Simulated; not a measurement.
`COCC=N` + H₂S → `COCS` + `C=N`  (substitution at a C–C bond)

Computed with an electronic-structure code on PBE0-D4/def2-TZVP structures; ΔE is electronic, products minus reactants. CCSD(T)/CBS adds triple-zeta CCSD(T) − MP2 to the extrapolated MP2 energy (def2 sets, frozen cores). This one scheme is used for every species. DFT in def2-TZVPP. One conformer a species, not always the lowest.

```csv
species,ωB97X-V energy (Eh)
`COCC=N`,-248.48595
H₂S,-399.34253
`COCS`,-553.18560
`C=N`,-94.63501
```

Task: Work out ΔE.

Result: ΔE = (-553.18560) + (-94.63501) − (-248.48595) − (-399.34253) = 0.00787 Eh = +20.7 kJ/mol. CCSD(T)/CBS gives +19.4 kJ/mol.

Largest T1 diagnostic among the species: 0.012.

From PBE to PBE0 (25 % exact exchange), in def2-TZVPP and without D4, ΔE moves by +3.8 kJ/mol.

Wall times of runs on species here: PBE0-D4/def2-TZVP relaxation (4 runs), 0.6 to 30 s each. They ran on 2 to 4 threads of AMD EPYC 7R13 or Arm Neoverse V1 (where recorded). Some shared hosts; development build.
